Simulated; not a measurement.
Reaction: NaCl (SMILES [Na][Cl]) → Na (doublet) + Cl (doublet) (the Cl-Na bond breaks)
Each species at its own B3LYP-D3(BJ)/def2-TZVP minimum.

Quantity: bond dissociation energy (enthalpy at 298 K, B3LYP-D3(BJ) rigid-rotor harmonic-oscillator terms), in kcal/mol. Radicals and triplets start from unrestricted determinants; spin-orbit coupling is neglected. Correlated methods leave the cores frozen. No relativity. CBS(X,Y): correlation extrapolated as X^-3, Hartree-Fock from the larger set. A bracket is a step between two methods taken in the basis named. Full CI freezes restricted core orbitals, also for open shells; the composite that ends in it estimates full CI at the basis-set limit. Where a partner has so few electrons that a lower coupled-cluster level is exact, that level stands in.

CCSD(T)/CBS(def2-TZVPP,def2-QZVPP) + [CCSDT(Q) - CCSD(T)]/def2-QZVPP + [FCI - CCSDT(Q)]/def2-SVP gives 99.9 kcal/mol.

### Question
How far off this value is PBE/def2-TZVPD, in which direction, and which of these levels come nearer: r2SCAN/def2-TZVPD, B3LYP/def2-TZVPD, wB97M-V/def2-TZVPD, CCSD(T)/CBS(def2-TZVPP,def2-QZVPP)?

### Answer
PBE gives 94.5 kcal/mol, 5.4 kcal/mol below it. Differences of the others: r2SCAN/def2-TZVPD -2.5; B3LYP/def2-TZVPD -6.9; wB97M-V/def2-TZVPD -1.5; CCSD(T)/CBS(def2-TZVPP,def2-QZVPP) 0.1 kcal/mol. Nearer than PBE: r2SCAN/def2-TZVPD, wB97M-V/def2-TZVPD, CCSD(T)/CBS(def2-TZVPP,def2-QZVPP).
